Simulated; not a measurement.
System: V, charge 1, quintet.

Quantity: second ionisation energy (V++ (quartet) against V+ (quintet)), in eV. UHF or UKS for unpaired electrons; spin-orbit terms are left out. The -DK rows use spin-free X2C, correlate 3s3p of the metal (1s2s2p frozen) and give its partners the cc-pVXZ-DK valence sets. CBS(X,Y): correlation extrapolated as X^-3, Hartree-Fock from the larger set. A bracket is a step between two methods taken in the basis named. The functionals are non-relativistic, so their misses hold any scalar relativity. Open-shell metal atoms are single determinants of the lowest configuration found, not pure terms.

Measured: 14.63 eV (NIST values in pymatgen's periodic table), between the lowest fine-structure levels.

```tsv
level	program	second ionisation energy (eV)	error against that value
r2SCANh/def2-TZVPD	unnamed code	14.95	0.32
CCSD/CBS(cc-pwCVTZ-DK,cc-pwCVQZ-DK)	unnamed code	14.54	-0.09
CCSD(T)/cc-pwCVTZ-DK	unnamed code	14.52	-0.11
CCSD(T)/cc-pwCVQZ-DK	unnamed code	14.58	-0.05
CCSDT(Q)/cc-pwCVTZ-DK	unnamed code	14.52	-0.11
CCSD(T)/CBS(cc-pwCVTZ-DK,cc-pwCVQZ-DK) + [CCSDT(Q) - CCSD(T)]/cc-pwCVTZ-DK	unnamed code	14.63	0.00
```

The program is a first-principles code.
